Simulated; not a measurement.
Worked example: the step energy

An elementary step of CH2Cl2F (charge -1), singlet ([CH₂ClF ([F][CH2][Cl]) + Cl]⁻ → [CH₂ClF ([F][CH2][Cl]) + Cl]⁻; Cl–C broken or loosened, C–Cl formed or tightened). “Start” and “end” are the PBE0-D4/def2-TZVPD structures reached by relaxing down either side of its saddle point, with the molecules still in contact.

Program: an electronic-structure code. Basis: def2-TZVPPD and def2-QZVPPD. Cores are frozen in the correlated methods.

Energies in eV:

| quantity | end | start |
| --- | --- | --- |
| Hartree–Fock, triple zeta (X = 3) | -28779.19040 | -28779.16539 |
| Hartree–Fock, quadruple zeta (X = 4) | -28780.00395 | -28779.97837 |
| MP2 correlation, X = 3 | -22.39262 | -22.43361 |
| MP2 correlation, X = 4 | -24.37054 | -24.40292 |
| CCSD(T) correlation, X = 3 | -24.41985 | -24.45914 |

Question: Work out the step energy at the basis limit: extrapolate Hartree–Fock as E(X) = E∞ + A exp(−7.88 √X) and the MP2 correlation as E(X) = E∞ + B X^−2.97 (the exponents that Neese and Valeev fitted for def2-TZVPP and QZVPP, reused here for the diffuse sets), then add CCSD(T) − MP2 in triple zeta.

Answer: Each step is linear, so take the differences first (end − start): Hartree–Fock -0.02501 (X = 3) and -0.02558 (X = 4); MP2 correlation 0.04099 and 0.03238; CCSD(T) correlation 0.03929.
Two points give E∞ = E(4) + w [E(4) − E(3)], with w = 1/(exp(7.88 (2 − √3)) − 1) = 0.1377 for Hartree–Fock and w = 1/((4/3)^2.97 − 1) = 0.7407 for the correlation.
Hartree–Fock: -0.02558 + 0.1377 × (-0.00057) = -0.0257 eV.
MP2 correlation: 0.03238 + 0.7407 × (-0.00861) = 0.0260 eV.
CCSD(T) − MP2: 0.03929 − 0.04099 = -0.0017 eV.
Sum: -0.0257 + 0.0260 + (-0.0017) = -0.0014 eV, or -0.03 kcal/mol. Plain CCSD(T) in triple zeta gives 0.0143 eV, so the larger basis shifts the result by -0.0157 eV.

The T1 diagnostic stays at or below 0.016.

Labels in which every atom is bracketed show which atoms are joined, not bond orders.

For scale, one of the runs: CCSD(T)/def2-TZVPPD, 213 basis functions, launched by `dft run in.yaml --threads 4 --pin off --events-out ev --progress --plain --max-ram 9574MiB`. The run took 56 s on 4 CPU threads of an Arm Neoverse V2 (shared host), with 3 GiB of host memory at its peak.
